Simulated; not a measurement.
Insertion of a divalent centre (a silylene, a carbene or their kin)

Start structure (CH$_{7}$NSi, closed shell), relaxed at PBE0-D4/def2-TZVP:

Si1  (-0.855, 0.285, 0.861)
C2  (0.861, 1.053, 0.444)
H3  (-1.426, -1.751, -0.580)
N4  (-0.541, -1.291, -0.389)
H5  (-1.629, 0.957, -0.277)
H6  (1.672, 0.548, 0.980)
H7  (1.117, 1.090, -0.621)
H8  (0.856, 2.087, 0.804)
H9  (0.071, -1.969, 0.051)
H10  (-0.126, -1.009, -1.273)
(Å)

The step: CH₄Si ([CH3][SiH]) + NH₃ → CH₇NSi ([CH3][SiH2][NH2]); bonds formed: Si1–H3; dative contacts that become bonds: Si1–N4; bonds broken: H3–N4. Basis: def2-TZVPP and def2-QZVPP; cores frozen in the correlated methods. Extrapolation: Hartree–Fock as exp(−7.88 √X), correlation as X^−2.97. Energies below are by CCSD(T) at an estimated basis limit (MP2 extrapolated from triple and quadruple zeta, plus CCSD(T) − MP2 in triple zeta).

(1) What are the electronic barrier and the energy of the step, from the start structure to the end structure? (Judge from chemistry; the value comes from the calculation.)

No T1 diagnostic of these runs exceeds 0.013. The restricted Hartree–Fock reference is unstable towards an unrestricted one at one or more of these structures.

## Answers

(1) By the calculation: Barrier 34.43 kcal/mol; step energy -42.03 kcal/mol (downhill); reverse barrier, their difference, 76.46 kcal/mol. Barrier and step energy count from the start structure, the reverse barrier from the end structure.

The saddle point: One imaginary mode of 1551i cm⁻¹.
```tsv
pair	start (Å)	saddle (Å)	end (Å)
Si1–H3	2.56	1.63	1.50
Si1–N4	2.04	1.89	1.72
H3–N4	1.01	1.35	2.71
```

Zero-point energy (harmonic, PBE0-D4): ZPE is 52.13 kcal/mol at the start and 47.96 kcal/mol at the saddle, so the barrier goes from 34.43 to 30.27 kcal/mol.

First-order rate constant out of the start structure at 298 K by transition-state theory, with harmonic vibrational free energies alone and no tunnelling: ΔA‡ = 30.49 kcal/mol, so k = (kB T/h) exp(−ΔA‡/kB T) ≈ 10^-10 s⁻¹ (an order of magnitude at best: rotation, the number of equivalent paths and anharmonicity are left out).

Losses and insertions of silylenes and their heavier kin drive the gas-phase chemistry of silicon and germanium vapour deposition.

Labels in which every atom is bracketed show which atoms are joined, not bond orders.

For scale, one of the runs: CCSD(T)/def2-TZVPP, 202 basis functions, launched by `dft run in.yaml --threads 2 --pin off --events-out ev --progress --plain --max-ram 4352MiB`. Time: 18 s of wall clock on 2 CPU threads; the host was shared. Peak host memory: 2.7 GiB.
